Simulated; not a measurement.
For K3Sb (P6₃/mmc, No. 194), PBE (plane waves, PAW) gives:

```
Item                                    Result
------------------------------  --------------
equilibrium lattice constant a         6.123 Å
lattice parameter c                   10.873 Å
formation enthalpy              -0.419 eV/atom
```

Task: What does r²SCAN-D4 (PAW) give for the same quantities?

Result: 
- lattice constant a: 6.053 Å (drops by 1.1 %)
- lattice parameter c: 10.722 Å (shrinks by 1.4 %)
- formation enthalpy: -0.534 eV/atom (moves by -0.115 eV/atom)

Changes are worked out from the printed values.

Unless a cell is named, each level is at its own relaxed cell (PBE 44.13, r²SCAN-D4 42.52 Å³/atom).

Levels without +SOC leave out spin–orbit coupling, which shifts energies and cells of such heavy elements.

The program's density-functional and Hartree–Fock values are scalar-relativistic unless marked +SOC, with PAW data made under PBE.
